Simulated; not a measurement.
# C2H3O2: the cost of one run

Method: the levels named in each step.

## Step 1: The system as given

Bond lengths: O1–C2 1.238 Å, C2–C3 1.414 Å, C3–O4 1.323 Å, C2–H5 1.096 Å, C3–H6 1.076 Å, O4–H7 0.986 Å. Angles: O1–C2–C3 119.7°, O1–C2–H5 122.3°, C3–C2–H5 118.0°, C2–C3–O4 117.6°, C2–C3–H6 125.9°, O4–C3–H6 116.6°, C3–O4–H7 105.5°.

Coordinates:

```xyz
7

O    -1.2524    0.4905    0.4286
C    -0.7949   -0.2950   -0.4117
C     0.6027   -0.4945   -0.4968
O     1.3702    0.1828    0.3417
H    -1.4372   -0.8515   -1.1034
H     1.1051   -1.1496   -1.1868
H     0.7515    0.7220    0.8877
```

## Step 2: A rough first relaxation, PBE-D4/def2-SVP

This run stands in another session on the same molecule. It ended at:

```xyz
7

O    -1.1961    0.5159    0.4622
C    -0.7869   -0.2920   -0.4076
C     0.6274   -0.5023   -0.5043
O     1.3678    0.1907    0.3507
H    -1.4790   -0.8399   -1.0936
H     1.1576   -1.1674   -1.2017
H     0.6542    0.6997    0.8536
```

## Step 3: Relaxation, r2SCAN-D4/def2-TZVPP

Contents of input.yaml:

```yaml
crystal:
  periodic: [false, false, false]
  atoms:
    - { symbol: O, position_ang: [-1.19608293, 0.51589276, 0.46216765] }
    - { symbol: C, position_ang: [-0.78692, -0.29197136, -0.4075733] }
    - { symbol: C, position_ang: [0.6274004, -0.50231743, -0.50426875] }
    - { symbol: O, position_ang: [1.36780401, 0.19072431, 0.35069579] }
    - { symbol: H, position_ang: [-1.47895519, -0.8398639, -1.09357756] }
    - { symbol: H, position_ang: [1.15764925, -1.16743113, -1.20170872] }
    - { symbol: H, position_ang: [0.65421447, 0.69970675, 0.85359489] }
magnetization:
  spin_polarized: true
  initial_magnetization: 1
basis:
  gaussian: { orbitals: def2-TZVPP }
hamiltonian:
  xc: r2scan
  dispersion: d4
relax:
  f_tol: 0.002
  max_steps: 150
```

Launch:

```bash
$ dft run input.yaml --threads 4 --pin off --max-ram 10240MiB --backend cpu --events-out ev --progress --plain --runs-dir out
```

Q: Estimate wall time and peak memory on 4 threads of Arm Neoverse V2, shared host.

About 25 s, with a peak of 0.34 GiB.
